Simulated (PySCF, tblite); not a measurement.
Energy landscape of CH₂, singlet (an excited state: the ground state is a triplet): symmetric bend, bond length relaxed. Scanned: H-C-H angle. Other coordinates (C-H bond length) were minimised at PBE0/def2-TZVP.

Cartesian coordinates as functions of the variables (Å; names that start with a are angles):
```
C  0  0  0
H  r*sin(a/2)  0  r*cos(a/2)
H  -r*sin(a/2)  0  r*cos(a/2)
```

wB97X-V/cc-pVTZ (PySCF); B3LYP/cc-pVTZ (PySCF); RHF/cc-pVTZ (PySCF); GFN2-xTB, 300 K electronic temperature (tblite); MP2 on RHF/cc-pVTZ, 1 core orbital frozen (PySCF); CCSD(T) on RHF/cc-pVTZ, 1 core orbital frozen (PySCF).

The DFT, RHF, MP2 and CCSD(T) curves rest on one closed-shell determinant. Towards 180° the lone pair and the empty out-of-plane p orbital become degenerate and the singlet (¹Δg when linear) needs two configurations, so these curves, CCSD(T) included, rise too high near linearity.

Energies in kcal/mol, each method relative to its own lowest point.

```csv
a / °,wB97X-V,B3LYP,RHF,GFN2-xTB,MP2,CCSD(T)
180,32.3,32.0,34.2,20.3,34.2,31.8
172,31.5,31.2,33.3,20.0,33.3,31.1
164,29.1,28.8,30.5,19.2,30.6,28.9
156,25.4,25.2,26.3,17.6,26.6,25.5
148,20.7,20.7,21.2,14.9,21.6,20.9
140,15.7,15.6,15.6,11.2,16.2,15.8
132,10.6,10.7,10.2,7.1,10.9,10.8
124,6.1,6.2,5.6,3.5,6.3,6.2
116,2.6,2.7,2.1,1.1,2.7,2.7
108,0.5,0.5,0.1,0.0,0.5,0.5
100,0.0,0.0,0.0,0.5,0.0,0.0
92,1.4,1.4,2.0,3.0,1.4,1.4
84,4.9,4.8,6.4,7.6,5.0,4.8
76,10.7,10.5,13.3,14.7,10.8,10.4
68,18.7,18.5,22.6,24.4,18.9,18.4
60,29.1,28.8,34.4,36.7,29.3,28.7
```
